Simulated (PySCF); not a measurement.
Species: C₄H₅S (charge -1).
SMILES with atom numbers: `[CH:1]#[C:2][CH2:3][CH2:4][S-:5]` (hydrogens: H6 on C1; H7, H8 on C3; H9, H10 on C4)

Structure optimised with GFN2-xTB, isolated species.

**Question.** List the bond lengths, angles and torsions at this level.

**Answer.** 
```csv
bond,length (Å)
C1≡C2,1.200
C2–C3,1.442
C3–C4,1.540
C4–S5,1.802
C1–H6,1.050
"C3–H7, C3–H8",1.095
"C4–H9, C4–H10",1.099
```

Bonds in one row agree within 0.01 Å and their mean is given. A selection of angles:
```csv
angle,degrees
C2–C1–H6,179.2
C1–C2–C3,176.3
C2–C3–C4,112.1
C2–C3–H7,109.9
C4–C3–H7,108.5
H7–C3–H8,107.9
C3–C4–S5,111.0
C3–C4–H9,109.3
S5–C4–H9,109.6
H9–C4–H10,107.9
```

Dihedral angles: C2–C3–C4–S5 180° (antiperiplanar).

The 3 C–C bonds span 1.200 Å (C1≡C2, drawn triple) to 1.540 Å (C3–C4, drawn single), a spread of 0.340 Å. The 5 heavy atoms lie in one plane (0.001 Å rms).

Point group: Cs (every atom within 0.08 Å of its image). No frequency check.

One conformer stands for the species.

All values are computed, not measured.

Time and hardware: the TDDFT PBE0/def2-SVPD run behind this (10 atoms in its input) took 35 s of wall time on one thread of Intel Xeon at 2.5 GHz, with a peak memory of 0.6 GiB. The host was shared with other jobs.
